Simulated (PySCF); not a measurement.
## Static response to an electric field

C₃H₇NO₂.
Geometry (PBE0-D3(BJ)/def2-SVP, Å), atoms numbered from 1 in this order:
```
atom  x, y, z in Å
C1    -1.3927    0.2837    0.5606
C2    -0.4216   -0.7908    0.0991
C3     0.6918   -0.2672   -0.7795
N4     1.5979    0.6881   -0.0563
O5     1.7921    0.4912    1.1209
O6     2.0981    1.5676   -0.7154
H7    -2.2115   -0.1541    1.1496
H8    -1.8418    0.8168   -0.2925
H9    -0.8880    1.0248    1.1988
H10   -0.9517   -1.5642   -0.4811
H11    0.0288   -1.2979    0.9656
H12    0.3360    0.2833   -1.6599
H13    1.3596   -1.0733   -1.1201
```

Level: B3LYP/def2-SVPD (PySCF), static field, nuclei fixed, core orbitals frozen in the response. The polarisability tensor in these axes (au):

```
x   55.58  5.62 -2.02
y    5.62 53.67 -2.78
z   -2.02 -2.78 56.25
```

Problem. Give the principal values, the mean and the anisotropy Δα = √{½[(α1 − α2)² + (α2 − α3)² + (α1 − α3)²]}.

Solution. Principal values 48.82, 54.47 and 62.20 au; mean 55.16 au = 8.17 Å³ = 9.10 × 10⁻⁴⁰ C²·m²/J; Δα = 11.64 au (21 % of the mean).

Problem. What is the dipole moment, and where does it point?

Solution. (-2.54, -2.43, -1.36) D, 3.77 D in size, pointing from the negative to the positive side. Measured along this direction, the outermost atoms are O6 at the negative end and H10 at the positive end.

Problem. What depolarisation ratio follows for Rayleigh scattering of linearly polarised light, taking the static tensor?

Solution. ρ = 3Δα²/(45ᾱ² + 4Δα²) = 406.1/(136942 + 541.5) = 0.00295.

Problem. Refractivity n − 1 of an ideal gas of it at 298.15 K and 1 atm, from the electronic α?

Solution. N = p/kT = 2.4615 × 10¹⁹ cm⁻³, so n − 1 = 2π × N × 8.17 × 10⁻²⁴ cm³ = 1264 × 10⁻⁶ at long wavelengths.

Problem. Molar refractivity from α?

Solution. Lorentz–Lorenz: R = (4π/3)N_A α = 2.5225 cm³/(mol·Å³) × 8.17 Å³ = 20.6 cm³/mol, in the limit of long wavelengths.

One conformer (not necessarily the lowest) at the PBE0-D3(BJ)/def2-SVP geometry, without solvent, vibrations or thermal averaging.

Timing: the TDDFT B3LYP/def2-SVPD run behind this (13 atoms in its input) took 17 s (wall time) on one thread of Intel Xeon Platinum 8375C, with a peak memory of 0.9 GiB. The host was shared, so the time is rough.
